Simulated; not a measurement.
Input for the program: R-B3LYP/def2-TZVPPD on CHN (SMILES C#N). Files ending in .json are basis or fitting sets from the Basis Set Exchange.

Input:
```yaml
crystal:
  periodic: [false, false, false]
  atoms:
    - {symbol: C, position_ang: [-0.15555863, -0.04077354, 0.51888641]}
    - {symbol: N, position_ang: [-0.30974141, 0.43185724, -0.51398959]}
    - {symbol: H, position_ang: [-0.01173314, -0.47752871, 1.48292292]}
basis:
  gaussian:
    orbitals: def2-TZVPPD.json
hamiltonian:
  xc: {name: B3LYP}
scf: {lower_state_search: off}
```

It printed:

```
Functional definition: B3LYP
[...]
these checks for a lower state are left out or cut short: stability, starts, cluster_reference, orbital_swaps, neighbouring_geometries, increment
integrals: 0.01 GiB planned
412 factors; their error is unknown
mean field: 0.17 GiB planned
mean field evaluation 1: about -2539.4441 eV, gradient 4.4e1 eV
mean field evaluation 2: about -2531.2648 eV, gradient 7.2e1 eV
mean field evaluation 4: about -2543.2974 eV, gradient 2.2e0 eV
mean field evaluation 8: about -2543.3108 eV, gradient 2.5e-2 eV
mean field evaluation 16: about -2543.3108 eV, gradient 4.8e-6 eV
mean field -2543.31077418 eV, -93.4649470330 hartree, gradient 4.8e-6 eV, S^2 0.000000; 0 other end points of the search recorded, 0 dependent functions left out
reference -2543.31095229 eV, -93.4649535784 hartree; 7, 7 occupied and 84, 84 virtual orbitals, 412 factors
Total energy: -2543.31095229 eV, -93.4649535784 hartree
Checks for a lower state left out: stability, starts, cluster_reference, orbital_swaps, neighbouring_geometries, increment
```

The run converged.

Cost: around 0.7 core-seconds (rough).
